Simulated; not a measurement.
**Ligand exchange: SiH2(SiH3)Cl + C4H11N → SiH2(NH2)(SiH3) + C4H9Cl**

Species: SiH2(SiH3)Cl, singlet; C4H11N `CCCCN`, singlet; SiH2(NH2)(SiH3), singlet; C4H9Cl (1-chlorobutane) `CCCCCl`, singlet. The partners trade Cl for NH2: Si–Cl and C–NH2 bonds give way to Si–NH2 and C–Cl.

Shapes, held fixed at every level: PBE0-D4/def2-TZVP. Flexible molecules stand in one conformer, not always the lowest. Programs: an electronic-structure code. Electronic energies: no zero-point or thermal term.

Problem. Estimate ΔE of this reaction.

Solution. The highest level, CCSD(T)/CBS estimate, gives ΔE = +31.8 kJ/mol; the levels span +30.3 to +33.7. The column of differences is taken from that level and isn't an error. No measured value is set beside it here. The CBS estimate extrapolates MP2 from def2-TZVPP and def2-QZVPP and adds CCSD(T) − MP2 in the triple-zeta set, cores frozen. Core time is wall time times threads, on shared x86 and Arm servers, and rough.

```csv
level,kind,ΔE (kJ/mol),less CCSD(T)/CBS estimate,core time (sum over the molecules)
r2SCAN-D4/def2-TZVPP,meta-GGA,+32.3,+0.5,89 s
wB97M-V/def2-TZVPP,range-separated hybrid,+33.0,+1.2,3.6 min
wB97X-V/def2-TZVPP,range-separated hybrid,+33.7,+1.9,2.7 min
B2PLYP/def2-TZVPP,double hybrid,+30.3,-1.5,2.2 min
CCSD(T)/def2-TZVPP,coupled cluster or CI,+32.4,+0.6,1.5 h
CCSD/def2-TZVPP,coupled cluster or CI,+33.2,+1.4,–
CCSD(T)/CBS estimate,coupled cluster or CI,+31.8,0.0,3 h
```

Time and hardware: 22 of the runs behind this (inputs of 8 to 16 atoms) took 2.7 s to 2.9 min of wall time each (median 7.3 s), on 2 to 4 threads of Intel Xeon 6975P-C (where recorded), plus one NVIDIA H100 GPU for one of the runs. Some hosts and some GPUs were shared, and the program was a development build.
